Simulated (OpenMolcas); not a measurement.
# A workflow on doublet BH2F+

We compute a single-point energy (ROHF/STO-3G), then the energy (FCI/STO-3G) of doublet BH2F+. 

Program for the calculation: OpenMolcas 26.06.

1 further run of the same task is left out (set aside as unsound or not needed).

## Step 1: The structure to begin with

BH2F+: 4 atoms, total charge +1, spin state doublet. As SMILES of the parent species, `BF`. Geometry: relaxed at PBE0-D4/def2-TZVP. That shape belongs to the parent species and isn't relaxed for this state.

Bond lengths: B1–F2 1.317 Å, B1–H3 1.197 Å, B1–H4 1.198 Å. Angles: F2–B1–H3 117.8°, F2–B1–H4 117.8°, H3–B1–H4 124.4°.

## Step 2: The energy at ROHF/STO-3G (run 1)

File input.xyz:

```xyz
4

B     -0.027300    -0.004000    -0.030800
F      1.061200    -0.296700     0.649900
H     -1.012500    -0.649100     0.186200
H      0.034200     0.889600    -0.825600
```

File step1.inp:

```
&GATEWAY
  BasLib = $CurrDir
  Coord = input.xyz
  Basis = STO-3G
  Group = NoSym

&SEWARD

&SCF
  UHF
  Charge = 1
  Spin = 2
  PrOrbitals = 1 1

&RASSCF
  FileOrb = $Project.UnaOrb
  Spin = 2
  Nactel = 1 0 0
  Inactive = 7
  Ras2 = 1
  OutOrbitals = Canonical
  OrbListing = Nothing
```

The basis set STO-3G is read from a file made from the Basis Set Exchange's data (not shown).

Launch:

```
$ export MOLCAS_MEM=1860
$ pymolcas step1.inp > step1.log
```

Output:

```text
--- Start Module: gateway ---
[...]
--- Stop Module: gateway /rc=_RC_ALL_IS_WELL_ ---
[...]
      Basis functions           12
[...]
--- Start Module: scf ---
[...]
       Convergence after  20 Iterations
[...]
::    Total SCF energy                               -123.2372474484
[...]
      Total spin, S                                     0.5055905507
[...]
--- Stop Module: scf /rc=_RC_ALL_IS_WELL_ ---
--- Start Module: rasscf ---
[...]
      Number of active orbitals                  1
[...]
      Spin quantum number                      0.5
[...]
      Active orbitals                            1
[...]
      Number of CSFs                             1
[...]
      Number of root(s) required                 1
[...]
      Convergence after 10 iterations
[...]
      printout of CI-coefficients larger than  0.05 for root  1
      energy=    -123.234114
      conf/sym  1     Coeff  Weight
             1  u   1.00000 1.00000
      Natural orbitals and occupation numbers for root  1
      sym 1:   1.000000
      ************************************************************************************************************************
      *                                                    Final results                                                     *
[...]
::    RASSCF root number  1 Total energy:   -123.23411362
[...]
      Total electronic charge=   15.000000
      Total            charge=    1.000000
[...]
      Dipole Moment (debye):
      Origin of the operator (angstrom)=    0.5894   -0.1698    0.3549
                   X= -1.1022E+00               Y=  2.9644E-01               Z= -6.8928E-01           Total=  1.3333E+00
      Center of Charge (angstrom)
[...]
--- Stop Module: rasscf /rc=_RC_ALL_IS_WELL_ ---
[...]
```

Run time: 2.5 s. Hardware: 1 thread of Arm Neoverse V1, shared host; peak memory 0.37 GiB.

## Step 3: A single-point energy at FCI/STO-3G (run 2)

input.xyz is that of step 2.

File step2.input:

```
&GATEWAY
 BasLib
 $CurrDir
 Coord
 input.xyz
 Basis
 STO-3G
 Group
 NoSym

&SEWARD

&RASSCF
 FileOrb
 $CurrDir/step1.RasOrb
 Spin
 2
 Nactel
 11 0 0
 Inactive
 2
 Ras2
 10
 CIRoot
 3 3 1
 OrbListing
 Nothing
 CIOnly
```

The basis set STO-3G is read from a file made from the Basis Set Exchange's data (not shown).

Launch:

```
$ export MOLCAS_MEM=1860
$ pymolcas step2.input > step2.log
```

Output:

```text
--- Start Module: gateway ---
[...]
--- Stop Module: gateway /rc=_RC_ALL_IS_WELL_ ---
--- Start Module: seward ---
[...]
      Basis functions           12
--- Stop Module: seward /rc=_RC_ALL_IS_WELL_ ---
--- Start Module: rasscf ---
[...]
      Number of active orbitals                 10
[...]
      Spin quantum number                      0.5
[...]
      Active orbitals                           10
[...]
      Number of CSFs                         27720
[...]
      Number of root(s) required                 3
[...]
      printout of CI-coefficients larger than  0.05 for root  1
      energy=    -123.327131
      conf/sym  1111111111     Coeff  Weight
             1  22222u0000  -0.90626 0.82132
             6  2222u20000  -0.26262 0.06897
            22  2222ud000u  -0.07322 0.00536
            58  22u22ud000  -0.09955 0.00991
           204  222udu00ud  -0.05001 0.00250
           211  22u2d2u000   0.10207 0.01042
[...]
      Natural orbitals and occupation numbers for root  1
      sym 1:   1.999251   1.980029   1.962288   1.965173   1.946239   1.035757   0.042543   0.027840   0.021633   0.019247
      Natural orbitals and occupation numbers for root  2
      sym 1:   1.999019   1.991348   1.000292   1.974161   1.976582   1.998384   0.010412   0.010023   0.020749   0.019030
      Natural orbitals and occupation numbers for root  3
      sym 1:   1.996346   1.938533   1.958592   1.038961   1.954393   1.995218   0.046460   0.029671   0.018921   0.022905
      ************************************************************************************************************************
      *                                                    Final results                                                     *
[...]
::    RASSCF root number  1 Total energy:   -123.32713146
::    RASSCF root number  2 Total energy:   -123.22614079
::    RASSCF root number  3 Total energy:   -123.18763353
[...]
      Total electronic charge=   15.000000
      Total            charge=    1.000000
[...]
      Dipole Moment (debye):
      Origin of the operator (angstrom)=    0.5894   -0.1698    0.3549
                   X= -1.9543E+00               Y=  5.2593E-01               Z= -1.2225E+00           Total=  2.3644E+00
      Center of Charge (angstrom)
[...]
--- Stop Module: rasscf /rc=_RC_ALL_IS_WELL_ ---
[...]
```

Run time: 5.1 s. Hardware: 1 thread of Arm Neoverse V1, shared host; peak memory 0.37 GiB.

The roots found:

```csv
excited state,energy (eV)
1,2.748
2,3.796
```

## Step 4: Outcome

| quantity | value |
| --- | --- |
| run 1, ROHF/STO-3G: total energy | -123.23411 Eh |
| run 2, FCI/STO-3G: total energy | -123.32713 Eh |
| run 2, FCI/STO-3G: lowest excitation energy within this active space | 2.75 eV |

Mulliken charges (run 1, ROHF/STO-3G) run from +0.13 on H3 to +0.44 on B1. Excitation energies in a minimal basis are rough.
